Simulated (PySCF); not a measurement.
Species: 2-chlorothiazole, C3H2ClNS.
Geometry (PBE0-D3(BJ)/def2-SVP, Å), atoms numbered from 1 in this order:
```
atom  x, y, z in Å
Cl1    2.955    0.174    0.586
C2     1.278    0.083    0.271
N3     0.694   -0.934   -0.262
C4    -0.647   -0.702   -0.385
C5    -1.086    0.512    0.063
S6     0.243    1.421    0.672
H7    -1.287   -1.472   -0.820
H8    -2.098    0.912    0.067
```

Level of theory: core-valence-separated Tamm–Dancoff BHandHLYP/aug-pcX-1 (pcseg-1 on H, def2-SVPD on Cl, def2-SVPD on S) in PySCF, non-relativistic, gas phase, PBE0-D3(BJ)/def2-SVP geometry. The energies are unshifted.

Question: List the carbon K-edge absorption lines.

Answer: 
| E (eV) | f | core hole on | main final orbital | polarisation |
| --- | --- | --- | --- | --- |
| 283.48 | 0.0562 | C5 | LUMO (75 %) | out of plane |
| 283.87 | 0.0606 | C4 | LUMO (47 %) | out of plane |
| 284.94 | 0.0689 | C2 | LUMO (81 %) | out of plane |
| 285.73 | 0.0387 | C5 | LUMO+1 (31 %) | in plane |
| 286.32 | 0.0079 | C4 | LUMO (50 %) | out of plane |
| 286.79 | 0.0201 | C5 | LUMO+1 (43 %) | in plane |
| 287.01 | 0.0191 | C4 | LUMO+2 (56 %) | in plane |
| 287.17 | 0.0394 | C2 | LUMO+2 (34 %) | in plane |
| 287.33 | 0.0090 | C4 | LUMO+1 (69 %) | in plane |
| 287.40 | 0.0013 | C5 | LUMO+5 (70 %) | out of plane |
| 287.47 | 0.0038 | C5 | LUMO+2 (53 %) | in plane |
| 287.84 | 0.0583 | C2 | spread | in plane |
| 288.09 | 0.0024 | C4 | LUMO+3 (37 %) | in plane |
| 288.34 | 0.0037 | C5 | spread | in plane |
| 288.44 | 0.0055 | C4 | LUMO+4 (35 %) | in plane |

The first line with a tenth or more of the strongest one's intensity is at 283.48 eV (f = 0.056), with the hole on C5 (aromatic CH next to a ring sulfur), polarised out of plane: a 1s→π* resonance. The strongest listed is at 284.94 eV (f = 0.069; C2, 1s→π*).

Question: Give energies, oscillator strengths and core holes at the N K edge.

Answer: 
```csv
E (eV),f,core hole on,main final orbital,polarisation
397.05,0.0561,N3,LUMO (53 %),out of plane
400.27,0.0068,N3,LUMO (45 %),out of plane
401.04,0.0094,N3,LUMO+1 (46 %),in plane
401.57,0.0003,N3,LUMO+2 (32 %),–
401.69,0.0004,N3,LUMO+3 (39 %),–
402.55,0.0027,N3,LUMO+4 (60 %),in plane
402.61,0.0010,N3,LUMO+7 (44 %),–
```

The first line with a tenth or more of the strongest one's intensity is at 397.05 eV (f = 0.056), with the hole on N3 (pyridine-type nitrogen), polarised out of plane: a 1s→π* resonance. It is also the strongest listed.

Roots within 0.03 eV whose holes lie on the same, on equivalent or on shared atoms are summed into one line, and the highest roots are left out, as the search may have cut off their partners. Final orbitals are the ground state's empty Kohn–Sham orbitals. A dash: too weak, shared between unlike atoms, or no plane or axis to refer to.

Question: What are the wavelength and the wavenumber of the 283.48 eV line?

Answer: λ = 12398.42 eV Å/283.48 eV = 43.736 Å; 2.2864 × 10⁶ cm⁻¹.

The list ends where the root search ended, not at a threshold.

Cost: the PySCF run behind this (8 atoms in its input) took 18 s of wall time on one thread (processor not recorded).
